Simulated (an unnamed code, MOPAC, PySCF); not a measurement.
Complex: HCl (SMILES Cl) (first 2 atoms) with HCl (SMILES Cl); geometry from B3LYP-D3(BJ)/def2-TZVP.
(charge 0, multiplicity 1):
```xyz
4

Cl    -0.1630     0.3794    -0.1016
H      0.9635    -0.2287    -0.1961
Cl     0.3786     0.1371     3.5999
H      0.0056     0.3224     2.3810
```

Counterpoise-corrected where a basis set is named; no monomer relaxation. Rows marked so take none.

Correlated levels freeze the cores. CBS: X⁻³ extrapolation of the correlation energy, Hartree–Fock from the larger set. Rows in 3-21G, 6-31G* carry no dispersion term and start afresh at each structure (6-31G* with six Cartesian d functions). MP2/6-31G* freezes PySCF's default core. The state that AM1, PM7 reach isn't checked; PM7 holds dispersion and hydrogen-bond terms.

Run with the unnamed code (Gaussian basis) for Hartree–Fock, density functionals and correlated methods; MOPAC for AM1, PM7 (differences of heats of formation); PySCF for 3-21G rows, 6-31G* rows, the dispersion terms. Values without a source in brackets are computed.

Other levels give for the interaction energy: PBE/def2-TZVPPD -1.95; B3LYP/def2-TZVPPD -1.17; B3LYP-D3(BJ)/def2-TZVPPD -2.26; wB97M-V/def2-TZVPPD -1.85; CCSD(T)/CBS(aug-cc-pV(T+d)Z, aug-cc-pV(Q+d)Z) -2.01 kcal/mol.

Task: What do these common cheap choices give for the same quantity: AM1, PM7, HF/3-21G (no counterpoise), B3LYP/3-21G (no counterpoise), B3LYP/6-31G*, B3LYP/6-31G* (no counterpoise), MP2/6-31G*, MP2/6-31G* (no counterpoise)?

Result: AM1 -1.15; PM7 -1.27; HF/3-21G (no counterpoise) -1.53; B3LYP/3-21G (no counterpoise) -2.95; B3LYP/6-31G* -1.37; B3LYP/6-31G* (no counterpoise) -1.64; MP2/6-31G* -0.78; MP2/6-31G* (no counterpoise) -1.61 kcal/mol. They span -2.95 to -0.78 kcal/mol.

The unnamed code is a program for electronic structure.
